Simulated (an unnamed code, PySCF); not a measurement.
Zero-point energy: B3LYP/6-311+G** against CCSD(T) for 8 period-3 main-group species (kcal/mol; each level at its own relaxed geometries; PySCF for B3LYP/6-311+G**; the unnamed code for the rest; where no basis is named, def2-TZVP; correlated levels with the program's default frozen cores; DFT functionals carry a dispersion term only where D3 is named; B3LYP without a tag has the VWN-RPA local term).

```
species                               quantity  B3LYP/6-311+G**  B3LYP/6-31G*  CCSD(T)  B3LYP/6-311+G** − CCSD(T)
------------------  --------------------------  ---------------  ------------  -------  -------------------------
disulfane, singlet  harmonic zero-point energy            11.30         11.46    11.59                      -0.29
PH3, singlet        harmonic zero-point energy            14.98         15.21    15.21                      -0.23
[SiH2F]+, singlet   harmonic zero-point energy            11.45         11.70    11.68                      -0.23
SiF2, singlet       harmonic zero-point energy             2.79          2.99     3.00                      -0.21
[H3OSi]+, singlet   harmonic zero-point energy            18.76         18.88    18.93                      -0.17
O2S, singlet        harmonic zero-point energy             4.21          4.26     4.36                      -0.16
SiHCl, singlet      harmonic zero-point energy             4.75          4.79     4.88                      -0.13
[BClH]+, singlet    harmonic zero-point energy             7.76          7.70     7.74                      +0.02
```

Over these rows B3LYP/6-311+G** lies above CCSD(T) in 1 and below it in 7. Mean signed difference -0.18 kcal/mol (median -0.19), mean absolute 0.18 kcal/mol. Range: -0.29 (disulfane, singlet) to +0.02 ([BClH]+, singlet); the mean absolute value is 1.9 % of the mean CCSD(T) value. Mean absolute difference of the other levels: B3LYP/6-31G* 0.06. Closest to frozen-core CCSD(T)/def2-TZVP on these rows: B3LYP/6-31G* (levels within 20 % of the best count alike).

CCSD(T) is a level with limits of its own, so these are differences from it and not errors. How the rows were picked: each rests on the lowest structure that CCSD(T) found for a species, here main-group singlets alone, and only if it has the bonds drawn (isomer and cluster sets apart). 15 such values of this class stand on points that pass the checks (modes over 15 cm⁻¹, clear bonding, no singlet with degenerate open orbitals and, where defined, T1 under 0.022 for singlets or 0.03 for open shells and <S²> within 0.1 of the pure value); d metals and atoms beyond krypton are not taken. For 14 of them B3LYP/6-311+G** reaches like points (same bonds, angles within 12°, torsions within 30°, angle sums at three-coordinate atoms within 8°) that pass too; the other 1 are left out, so the spread may be understated. These 8, one a species, are a random draw from those not tabulated elsewhere. Differences are taken before rounding.

SiHCl, singlet, O2S, singlet, SiF2, singlet: The log notes that the restricted HF determinant, a minimum among restricted ones, is lowered by spin polarisation, as is common in HF with low-lying triplets, stretched bonds or diradicals.
